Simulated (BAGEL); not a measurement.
# CH5OSi (SMILES C[SiH]O) at UHF/3-21G (density fitting with qzvpp-jkfit)

What is the vertical electron affinity of CH5OSi at UHF/3-21G (density fitting with qzvpp-jkfit)? 

The results are computed with BAGEL 1.2.2.

22 further runs of the same task are left out: 22 set aside as unsound or not needed.

### Step 1. The structure to begin with

The species is CH5OSi (8 atoms), meant as a doublet with charge 0. SMILES: `C[SiH]O`. Geometry: relaxed at PBE0-D4/def2-TZVP. This is one conformer, not always the lowest.

Bond lengths: C1–Si2 1.864 Å, Si2–O3 1.657 Å, C1–H4 1.092 Å, C1–H5 1.092 Å, C1–H6 1.094 Å, Si2–H7 1.502 Å, O3–H8 0.958 Å. Angles: C1–Si2–O3 106.3°, C1–Si2–H7 111.0°, O3–Si2–H7 110.1°, Si2–C1–H4 111.0°, Si2–C1–H5 110.4°, Si2–C1–H6 110.1°, Si2–O3–H8 117.0°, H4–C1–H5 108.4°, H4–C1–H6 108.4°, H5–C1–H6 108.5°.

### Step 2. The energy at UHF/3-21G (density fitting with qzvpp-jkfit)

hf.json reads:

```json
{ "bagel": [

{
  "title": "molecule",
  "basis": "3-21g",
  "df_basis": "qzvpp-jkfit",
  "angstrom": true,
  "geometry": [
    { "atom": "C", "xyz": [   -0.688200,    0.901800,   -0.099400 ] },
    { "atom": "Si", "xyz": [    0.670300,   -0.323400,   -0.458400 ] },
    { "atom": "O", "xyz": [    0.201200,   -1.753600,    0.234600 ] },
    { "atom": "H", "xyz": [   -1.628600,    0.589000,   -0.557100 ] },
    { "atom": "H", "xyz": [   -0.424700,    1.887000,   -0.490900 ] },
    { "atom": "H", "xyz": [   -0.841600,    0.986400,    0.980700 ] },
    { "atom": "H", "xyz": [    1.974600,    0.132900,    0.129400 ] },
    { "atom": "H", "xyz": [    0.828900,   -2.477200,    0.205400 ] }
  ]
},
{ "title": "uhf", "nopen": 1 },
{ "title": "print", "file": "orbitals.molden", "orbitals": true }

]}
```

On the command line:

```console
$ BAGEL_NUM_THREADS=1 BAGEL hf.json > hf.out
```

The program printed:

```text
* using 1 threads per process

  ===============================================================
  ===============================================================

  *** Geometry ***

  { "atom" : "C", "xyz" : [     -1.300510,      1.704155,     -0.187839 ] },
  { "atom" : "Si", "xyz" : [      1.266683,     -0.611137,     -0.866250 ] },
  { "atom" : "O", "xyz" : [      0.380213,     -3.313824,      0.443330 ] },
  { "atom" : "H", "xyz" : [     -3.077608,      1.113049,     -1.052766 ] },
  { "atom" : "H", "xyz" : [     -0.802567,      3.565913,     -0.927667 ] },
  { "atom" : "H", "xyz" : [     -1.590394,      1.864026,      1.853254 ] },
  { "atom" : "H", "xyz" : [      3.731453,      0.251145,      0.244531 ] },
  { "atom" : "H", "xyz" : [      1.566394,     -4.681230,      0.388150 ] },

  Number of auxiliary basis functions:      370

  Since a DF basis is specified, we compute 2- and 3-index integrals:
    o Being stored without compression. Storage requirement is 0.005 GB

  Number of basis functions:       41
  Number of electrons      :       33

    * METHOD: MOLECULE                             0.09

  *** Open-shell HF ***

  === Nuclear Repulsion ===
   108.4498116219

      * DIIS with orbital gradients will be used.

  === UHF iteration (3-21g) ===
      0       -402.27744609          0.06149452           0.03
      1       -402.37023327          0.03467609           0.03
      2       -402.39445259          0.02159666           0.03
      3       -402.40713620          0.00123416           0.03
      4       -402.40735691          0.00051885           0.03
      5       -402.40739790          0.00015030           0.03
      6       -402.40741238          0.00003795           0.03
      7       -402.40741478          0.00001343           0.03
      8       -402.40741532          0.00000627           0.03
      9       -402.40741546          0.00000265           0.03
     10       -402.40741548          0.00000115           0.03
     11       -402.40741548          0.00000051           0.03
     12       -402.40741548          0.00000022           0.03
     13       -402.40741548          0.00000010           0.03
     14       -402.40741548          0.00000004           0.03
     15       -402.40741548          0.00000002           0.03
     16       -402.40741548          0.00000001           0.03
     17       -402.40741548          0.00000001           0.03
    * SCF iteration converged.

    * S^2 (UHF) is 0.7522

    * Permanent dipole moment:
           (   -0.424929,     0.037798,     0.319573) a.u.

    * METHOD: UHF                                  0.61

    * METHOD: PRINT                                0.01

  ===============================================================
```

Run time: 0.85 s. Hardware: 1 thread of Arm Neoverse V1, shared host.

### Step 3. The singlet anion at the same level

input.json reads:

```json
{ "bagel" : [

{
  "title" : "molecule",
  "basis" : "3-21g",
  "df_basis" : "qzvpp-jkfit",
  "angstrom" : "true",
  "geometry" : [
    { "atom" : "C", "xyz" : [      -0.688200,       0.901800,      -0.099400 ] },
    { "atom" : "Si", "xyz" : [       0.670300,      -0.323400,      -0.458400 ] },
    { "atom" : "O", "xyz" : [       0.201200,      -1.753600,       0.234600 ] },
    { "atom" : "H", "xyz" : [      -1.628600,       0.589000,      -0.557100 ] },
    { "atom" : "H", "xyz" : [      -0.424700,       1.887000,      -0.490900 ] },
    { "atom" : "H", "xyz" : [      -0.841600,       0.986400,       0.980700 ] },
    { "atom" : "H", "xyz" : [       1.974600,       0.132900,       0.129400 ] },
    { "atom" : "H", "xyz" : [       0.828900,      -2.477200,       0.205400 ] }
  ]
},

{
  "title" : "hf",
  "charge" : -1
},

{
  "title" : "print",
  "file" : "orbitals.molden",
  "orbitals" : "true"
}

]}
```

On the command line:

```console
$ BAGEL_NUM_THREADS=1 BAGEL input.json > input.out
```

The program printed:

```text
* using 1 threads per process

  ===============================================================
  ===============================================================

  *** Geometry ***

  { "atom" : "C", "xyz" : [     -1.300510,      1.704155,     -0.187839 ] },
  { "atom" : "Si", "xyz" : [      1.266683,     -0.611137,     -0.866250 ] },
  { "atom" : "O", "xyz" : [      0.380213,     -3.313824,      0.443330 ] },
  { "atom" : "H", "xyz" : [     -3.077608,      1.113049,     -1.052766 ] },
  { "atom" : "H", "xyz" : [     -0.802567,      3.565913,     -0.927667 ] },
  { "atom" : "H", "xyz" : [     -1.590394,      1.864026,      1.853254 ] },
  { "atom" : "H", "xyz" : [      3.731453,      0.251145,      0.244531 ] },
  { "atom" : "H", "xyz" : [      1.566394,     -4.681230,      0.388150 ] },

  Number of auxiliary basis functions:      370

  Since a DF basis is specified, we compute 2- and 3-index integrals:
    o Being stored without compression. Storage requirement is 0.005 GB

  Number of basis functions:       41
  Number of electrons      :       33

    * METHOD: MOLECULE                             0.09

  *** RHF ***

  === Nuclear Repulsion ===
   108.4498116219

      * DIIS with orbital gradients will be used.

  === RHF iteration (3-21g) ===
      0       -402.21006673          0.03363109           0.01
      1       -402.32436149          0.01733114           0.01
      2       -402.36103507          0.00186508           0.01
      3       -402.36212674          0.00055968           0.01
      4       -402.36224709          0.00016069           0.02
      5       -402.36227015          0.00004181           0.02
      6       -402.36227205          0.00001407           0.02
      7       -402.36227226          0.00000478           0.02
      8       -402.36227228          0.00000108           0.01
      9       -402.36227228          0.00000040           0.02
     10       -402.36227228          0.00000020           0.02
     11       -402.36227228          0.00000005           0.02
     12       -402.36227228          0.00000001           0.02
     13       -402.36227228          0.00000000           0.02
    * SCF iteration converged.

    * Permanent dipole moment:
           (    0.488504,     0.138924,    -1.029420) a.u.

    * METHOD: HF                                   0.29

    * METHOD: PRINT                                0.01

  ===============================================================
```

Wall time 0.52 s (1 thread of Arm Neoverse V1, shared host).

### Step 4. Results

At UHF/3-21G (density fitting with qzvpp-jkfit):

| quantity | value |
| --- | --- |
| doublet CH5OSi: total energy | -402.40742 Eh |
| doublet CH5OSi: dipole moment | 1.35 D |
| doublet CH5OSi: ⟨S²⟩ | 0.752 |
| singlet anion: total energy | -402.36227 Eh |
| singlet anion: HOMO energy | 0.55 eV |
| singlet anion: LUMO energy | 11.10 eV |
| singlet anion: HOMO–LUMO gap (to an unbound level, set by the basis) | 10.56 eV |
| vertical electron affinity (to the singlet anion) | -1.228 eV |

**Reading.** The anion lies 1.23 eV (119 kJ/mol) above the neutral: the electron isn't bound at this level, and such a value depends on the basis. Without diffuse functions anions come out too high. Hartree–Fock misses the correlation that binds many anions. The HOMO (singlet anion) lies at positive energy, 0.55 eV: the electron is unbound at this level or held by a compact basis; values depend on the basis.
